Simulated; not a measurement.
We consider CsGaS3 (P2₁/c, No. 14; cell taken from a computed entry), described by HSE06 (PAW).

The run printed, among other lines:

```
WARN output.stress: scf.convergence.dr2_threshold = 2e-9 eV is looser than the 1.6e-9 eV advised for a printed stress (1e-10 eV for each atom of the cell …
WARN output.stress: scf.exx.energy_threshold = 1e-6 eV is looser than the 1.6e-7 eV advised for a stress under a hybrid functional (1e-8 eV for each atom of …
Crystal: 20 atoms, lattice volume = 569.905 Å³
Basis set: ecut = 460 eV, 12787 PW (Γ), exchange–correlation on 108×180×90 points (8 copies of the dense FFT grid, shifted against one another)
Bands: 100, of which v1, the nominal top of the filled ones, is band 80 counted from 1 (79 counted from 0)
Symmetry: 4 space group operations
Space group: P21/c (ITA 14), of the structure as read, at distance tolerance 8.3e-5 Å
k-points: 20 of 32
SCF iter   1: F=—  HF=-48656.593477 eV  |F-HF|=—  |Δ(HF+E_count)|=         —  Δρ=1.69e-3  dr2=1.87e-2
SCF iter   2: F=—  HF=-48656.593689 eV  |F-HF|=—  |Δ(HF+E_count)|=   2.12e-4  Δρ=7.10e-4  dr2=2.90e-3
  ...
Crystal: 20 atoms, lattice volume = 569.905 Å³
Initial density: handed on by an earlier stage of this run
  ...
Free energy (F): -48685.684934 eV
Internal energy: -48685.684934 eV  (E = F + TS)
E sigma→0 (E₀):  -48685.684934 eV
Fermi energy:    5.661455 eV
--- Forces (eV/Å), atoms counted from 1 ---
  atom   1  Cs    -0.00906306    -0.00345879     0.03108764
  atom   2  Cs     0.00906306     0.00345879    -0.03108764
  atom   3  Cs     0.00906306    -0.00345879    -0.03108764
  atom   4  Cs    -0.00906306     0.00345879     0.03108764
  atom   5  Ga     0.00627613    -0.01372352     0.00163690
  atom   6  Ga    -0.00627613     0.01372352    -0.00163690
  atom   7  Ga    -0.00627613    -0.01372352    -0.00163690
  atom   8  Ga     0.00627613     0.01372352     0.00163690
  atom   9  S      0.07390863    -0.04451072     0.03315066
  atom  10  S     -0.07390863     0.04451072    -0.03315066
  atom  11  S     -0.07390863    -0.04451072    -0.03315066
  atom  12  S      0.07390863     0.04451072     0.03315066
  atom  13  S      0.09724186    -0.05313949     0.13161094
  atom  14  S     -0.09724186     0.05313949    -0.13161094
  atom  15  S     -0.09724186    -0.05313949    -0.13161094
  atom  16  S      0.09724186     0.05313949     0.13161094
  atom  17  S     -0.00188642     0.15803257    -0.06951415
  atom  18  S      0.00188642    -0.15803257     0.06951415
  atom  19  S      0.00188642     0.15803257     0.06951415
  atom  20  S     -0.00188642    -0.15803257    -0.06951415
--- Stress (GPa, compression-positive) ---
        0.943018       0.000000      -0.126003
        0.000000       0.964258      -0.000000
       -0.126003      -0.000000       0.706806
  P = ⅓ Tr σ = 0.8714 GPa (8.714 kbar)
```

Problem. Write an input file that could have produced this run (the log leaves some choices open).

Solution. Several could match; the one computed here: 
Input:
```yaml
crystal:
  lattice:
    - [7.5450037516, 0.0, -0.0359605978]
    - [0.0, 12.365991029, 0.0]
    - [-1.9589858817, 0.0, 6.1175510418]
  atoms:
    - { symbol: Cs, position: [0.252034139, 0.9156552624, 0.2795700981] }
    - { symbol: Cs, position: [0.747965861, 0.0843447376, 0.7204299019] }
    - { symbol: Cs, position: [0.747965861, 0.4156552624, 0.2204299019] }
    - { symbol: Cs, position: [0.252034139, 0.5843447376, 0.7795700981] }
    - { symbol: Ga, position: [0.8069497054, 0.7719253343, 0.3479444948] }
    - { symbol: Ga, position: [0.1930502946, 0.2280746657, 0.6520555052] }
    - { symbol: Ga, position: [0.1930502946, 0.2719253343, 0.1520555052] }
    - { symbol: Ga, position: [0.8069497054, 0.7280746657, 0.8479444948] }
    - { symbol: S, position: [0.0190115315, 0.326798806, 0.8161070573] }
    - { symbol: S, position: [0.9809884685, 0.673201194, 0.1838929427] }
    - { symbol: S, position: [0.9809884685, 0.826798806, 0.6838929427] }
    - { symbol: S, position: [0.0190115315, 0.173201194, 0.3161070573] }
    - { symbol: S, position: [0.5508918044, 0.6725757322, 0.3552356756] }
    - { symbol: S, position: [0.4491081956, 0.3274242678, 0.6447643244] }
    - { symbol: S, position: [0.4491081956, 0.1725757322, 0.1447643244] }
    - { symbol: S, position: [0.5508918044, 0.8274242678, 0.8552356756] }
    - { symbol: S, position: [0.687732165, 0.5814448503, 0.6332143591] }
    - { symbol: S, position: [0.312267835, 0.4185551497, 0.3667856409] }
    - { symbol: S, position: [0.312267835, 0.0814448503, 0.8667856409] }
    - { symbol: S, position: [0.687732165, 0.9185551497, 0.1332143591] }
basis:
  ecutwfc: 460
  ecutrho_ratio: 4
  xc_grid: 2
kpoints:
  mp_grid: { grid: [4, 2, 4] }
  band_path: { path: [[0, 0, 0], [0, 0, 0.125]], npoints: 1 }
hamiltonian:
  xc: hse06
  dispersion: none
  pseudopotentials: { kind: paw }
scf:
  occupations: { method: fermi_dirac, width: 0.01 }
  convergence: { dr2_threshold: 0.000000002 }
output:
  forces: true
  stress: true
  eigenvalues: true
  write_bands: true
```

The PAW data were made under PBE.

Note: cell and atoms aren't relaxed at this level (largest force component 0.16 eV/Å, pressure 0.9 GPa).

The result took roughly 70 core-minutes.

The program is a first-principles code.
